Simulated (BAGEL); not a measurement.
# SiH (SMILES [SiH]) at CASPT2(5,5)/def2-TZVPPD (density fitting with qzvpp-jkfit)

What is the vertical doublet–quartet gap of SiH at CASPT2(5,5)/def2-TZVPPD (density fitting with qzvpp-jkfit)? 

Program for the calculation: BAGEL 1.2.2.

3 further runs of the same task are left out: 3 set aside as unsound or not needed.

## Step 1: The structure to begin with

SiH: 2 atoms, total charge 0, spin state doublet. As SMILES, `[SiH]`. Geometry: relaxed at GFN2-xTB.

Bond lengths: Si1–H2 1.517 Å.

## Step 2: The energy at CASPT2(5,5)/def2-TZVPPD (density fitting with qzvpp-jkfit)

Contents of calc.json:

```json
{ "bagel" : [

{
  "title" : "molecule",
  "basis" : "def2-tzvppd.json",
  "df_basis" : "qzvpp-jkfit",
  "angstrom" : "true",
  "geometry" : [
    { "atom" : "Si", "xyz" : [       0.000000,       0.000000,       0.000000 ] },
    { "atom" : "H", "xyz" : [       0.000000,       0.000000,       1.516560 ] }
  ]
},

{
  "title" : "hf",
  "charge" : 1
},

{
  "title" : "casscf",
  "nstate" : 1,
  "nact" : 5,
  "nclosed" : 5,
  "nspin" : 1,
  "maxiter" : 200,
  "natocc" : "true"
},

{
  "title" : "print",
  "file" : "orbitals.molden",
  "orbitals" : "true"
},

{
  "title" : "smith",
  "method" : "caspt2",
  "ms" : "true",
  "xms" : "true",
  "sssr" : "true",
  "shift" : 0.0,
  "ncore" : 5
}

]}
```

The basis set def2-TZVPPD is read from a file made from the Basis Set Exchange's data (not shown).

Run with:

```bash
$ BAGEL_NUM_THREADS=1 BAGEL calc.json > calc.out
```

Standard output:

```text
* using 1 threads per process

  ===============================================================
  ===============================================================

  *** Geometry ***

  { "atom" : "Si", "xyz" : [      0.000000,      0.000000,      0.000000 ] },
  { "atom" : "H", "xyz" : [      0.000000,      0.000000,      2.865883 ] },

  Number of auxiliary basis functions:      146

  Since a DF basis is specified, we compute 2- and 3-index integrals:
    o Being stored without compression. Storage requirement is 0.005 GB

  Number of basis functions:       65
  Number of electrons      :       15

    * METHOD: MOLECULE                             0.02

  *** RHF ***

  === Nuclear Repulsion ===
     4.8850562783

      * DIIS with orbital gradients will be used.

  === RHF iteration (def2-tzvppd.json) ===
      0       -289.12540078          0.00998116           0.00
      1       -289.15740460          0.00240003           0.00
      2       -289.15939526          0.00048487           0.00
      3       -289.15947665          0.00008629           0.00
      4       -289.15948115          0.00001487           0.00
      5       -289.15948130          0.00000186           0.00
      6       -289.15948130          0.00000038           0.00
      7       -289.15948130          0.00000004           0.00
      8       -289.15948130          0.00000000           0.00
    * SCF iteration converged.

    * Permanent dipole moment:
           (    0.000000,     0.000000,    -0.117174) a.u.

    * METHOD: HF                                   0.07

  ---------------------------
      CASSCF calculation
  ---------------------------

    * nstate   :      1
    * nclosed  :      5
    * nact     :      5
    * nvirt    :     55
  === CASSCF iteration (def2-tzvppd.json) ===

    * Using the second-order algorithm

      0  0      -289.42734300     1.13e-02      0.00

      1  0      -289.44793385     1.02e-03      0.03

      2  0      -289.45938831     1.84e-03      0.03

      3  0      -289.46327052     6.05e-04      0.03

      4  0      -289.46342444     1.47e-04      0.03

      5  0      -289.46345602     4.68e-05      0.03

      6  0      -289.46346486     2.85e-05      0.03

      7  0      -289.46346742     1.81e-05      0.03

      8  0      -289.46346816     1.06e-05      0.03

      9  0      -289.46346837     5.96e-06      0.03

     10  0      -289.46346843     3.26e-06      0.03

     11  0      -289.46346845     1.76e-06      0.03

     12  0      -289.46346845     9.42e-07      0.03

     13  0      -289.46346845     5.02e-07      0.03

     14  0      -289.46346845     2.68e-07      0.03

     15  0      -289.46346845     1.42e-07      0.03

     16  0      -289.46346845     7.57e-08      0.03

     17  0      -289.46346845     4.02e-08      0.03

     18  0      -289.46346845     2.14e-08      0.03

     19  0      -289.46346845     1.14e-08      0.03

     20  0      -289.46346845     6.03e-09      0.03

    * Second-order optimization converged. *

     guess   0:   closed 11...                open ..1..

  === FCI iteration ===

      0  0      -289.42839494     1.73e-02      0.00
      1  0      -289.46184726     4.48e-03      0.00
      2  0      -289.46343038     6.29e-04      0.00
      3  0      -289.46346658     1.32e-04      0.00
      4  0      -289.46346841     2.18e-05      0.00
      5  0      -289.46346845     4.85e-06      0.00
      6  0      -289.46346845     6.98e-07      0.00
      7  0      -289.46346845     5.52e-08      0.00
      8  0      -289.46346845     8.99e-09      0.00
      9  0      -289.46346845     1.48e-09      0.00
     10  0      -289.46346845     2.83e-10      0.00
     11  0 *    -289.46346845     2.45e-11      0.00

     * ci vector, state   0, <S^2> = 0.7500
       22a..    -0.9757026192
       2.a2.    -0.1818861168
       .2a.2    -0.0823832563

    * METHOD: CASSCF                               0.62

    * METHOD: PRINT                                0.01

  === SMITH program ===

    * freezing 5 orbitals

    * Approximate memory requirement for SMITH calulation per MPI process:
      o Storage requirement for T-amplitude, lambda, and residual is 0.00 GB
      o Storage requirement for MO integrals is 0.00 GB
    * Calculating and saving rdm4f

    * Zeroth order energy : state  0       -2.0193885387

    * CASPT2 iteration is performed using redundant basis

      ---- iteration ----

        0    -0.06513017     0.00503397      0.01
        1    -0.06588330     0.00070197      0.01
        2    -0.06591761     0.00013981      0.01
        3    -0.06591823     0.00001922      0.01
        4    -0.06591826     0.00000455      0.02
        5    -0.06591826     0.00000058      0.02

      -------------------

    * CASPT2 energy : state  0     -289.5293867163
        reference weight              0.9605240456

    * METHOD: SMITH                                0.13

  ===============================================================
```

Wall time 1 s (1 thread of Arm Neoverse V2, shared host).

## Step 3: The quartet at the same level

Contents of input.json:

```json
{ "bagel": [

{
  "title": "molecule",
  "basis": "def2-tzvppd.json",
  "df_basis": "qzvpp-jkfit",
  "angstrom": "true",
  "geometry": [
    { "atom": "Si", "xyz": [       0.000000,       0.000000,       0.000000 ] },
    { "atom": "H", "xyz": [       0.000000,       0.000000,       1.516560 ] }
  ]
},

{ "title": "hf", "charge": 1 },

{ "title": "casscf", "nstate": 1, "nact": 5, "nclosed": 5, "nspin": 3, "maxiter": 200, "natocc": "true" },

{ "title": "print", "file": "orbitals.molden", "orbitals": "true" },

{ "title": "smith", "method": "caspt2", "ms": "true", "xms": "true", "sssr": "true", "shift": 0.0, "ncore": 5 }

]}
```

The basis set def2-TZVPPD is read from a file made from the Basis Set Exchange's data (not shown).

Run with:

```bash
$ BAGEL_NUM_THREADS=1 BAGEL input.json > input.out
```

Standard output:

```text
* using 1 threads per process

  ===============================================================
  ===============================================================

  *** Geometry ***

  { "atom" : "Si", "xyz" : [      0.000000,      0.000000,      0.000000 ] },
  { "atom" : "H", "xyz" : [      0.000000,      0.000000,      2.865883 ] },

  Number of auxiliary basis functions:      146

  Since a DF basis is specified, we compute 2- and 3-index integrals:
    o Being stored without compression. Storage requirement is 0.005 GB

  Number of basis functions:       65
  Number of electrons      :       15

    * METHOD: MOLECULE                             0.02

  *** RHF ***

  === Nuclear Repulsion ===
     4.8850562783

      * DIIS with orbital gradients will be used.

  === RHF iteration (def2-tzvppd.json) ===
      0       -289.12540078          0.00998116           0.00
      1       -289.15740460          0.00240003           0.00
      2       -289.15939526          0.00048487           0.00
      3       -289.15947665          0.00008629           0.00
      4       -289.15948115          0.00001487           0.00
      5       -289.15948130          0.00000186           0.00
      6       -289.15948130          0.00000038           0.00
      7       -289.15948130          0.00000004           0.00
      8       -289.15948130          0.00000000           0.00
    * SCF iteration converged.

    * Permanent dipole moment:
           (    0.000000,     0.000000,    -0.117174) a.u.

    * METHOD: HF                                   0.07

  ---------------------------
      CASSCF calculation
  ---------------------------

    * nstate   :      1
    * nclosed  :      5
    * nact     :      5
    * nvirt    :     55
  === CASSCF iteration (def2-tzvppd.json) ===

    * Using the second-order algorithm

      0  0      -289.38205861     1.32e-02      0.00

      1  0      -289.39741811     1.03e-03      0.03

      2  0      -289.41145307     1.92e-03      0.02

      3  0      -289.41438297     2.66e-04      0.03

      4  0      -289.41443504     1.23e-04      0.03

      5  0      -289.41444136     5.43e-05      0.03

      6  0      -289.41444234     2.27e-05      0.03

      7  0      -289.41444250     9.30e-06      0.03

      8  0      -289.41444252     3.77e-06      0.03

      9  0      -289.41444253     1.52e-06      0.03

     10  0      -289.41444253     6.15e-07      0.03

     11  0      -289.41444253     2.48e-07      0.03

     12  0      -289.41444253     1.00e-07      0.03

     13  0      -289.41444253     4.03e-08      0.03

     14  0      -289.41444253     1.63e-08      0.03

     15  0      -289.41444253     6.57e-09      0.03

    * Second-order optimization converged. *

     guess   0:   closed 1....                open .111.

  === FCI iteration ===

      0  0      -289.39643443     2.76e-02      0.00
      1  0      -289.41390759     4.44e-03      0.00
      2  0      -289.41443330     5.23e-04      0.00
      3  0      -289.41444172     1.26e-04      0.00
      4  0      -289.41444249     3.69e-05      0.00
      5  0      -289.41444253     3.95e-06      0.00
      6  0      -289.41444253     7.42e-07      0.00
      7  0      -289.41444253     1.17e-08      0.00
      8  0 *    -289.41444253     1.70e-15      0.00

     * ci vector, state   0, <S^2> = 3.7500
       2aaa.     0.9910432653
       .aaa2     0.0767870880
       abaaa    -0.0734507542
       .2aaa    -0.0561602185

    * METHOD: CASSCF                               0.44

    * METHOD: PRINT                                0.01

  === SMITH program ===

    * freezing 5 orbitals

    * Approximate memory requirement for SMITH calulation per MPI process:
      o Storage requirement for T-amplitude, lambda, and residual is 0.00 GB
      o Storage requirement for MO integrals is 0.00 GB
    * Calculating and saving rdm4f

    * Zeroth order energy : state  0       -1.6477044535

    * CASPT2 iteration is performed using redundant basis

      ---- iteration ----

        0    -0.05817820     0.00353362      0.01
        1    -0.05870076     0.00057015      0.01
        2    -0.05873149     0.00012038      0.01
        3    -0.05873215     0.00001876      0.01
        4    -0.05873219     0.00000473      0.01
        5    -0.05873219     0.00000062      0.02

      -------------------

    * CASPT2 energy : state  0     -289.4731747181
        reference weight              0.9602790272

    * METHOD: SMITH                                0.12

  ===============================================================
```

Run time: 0.82 s. Hardware: 1 thread of Arm Neoverse V2, shared host.

## Step 4: Outcome

Level: CASPT2(5,5)/def2-TZVPPD (density fitting with qzvpp-jkfit), 5 core orbitals frozen.

```
                                        quantity          value
                           doublet: total energy  -289.52939 Eh
                           quartet: total energy  -289.47317 Eh
vertical energy of the quartet above the doublet       1.530 eV
```

**Reading.** At this shape the quartet lies 1.53 eV (148 kJ/mol) above the doublet.
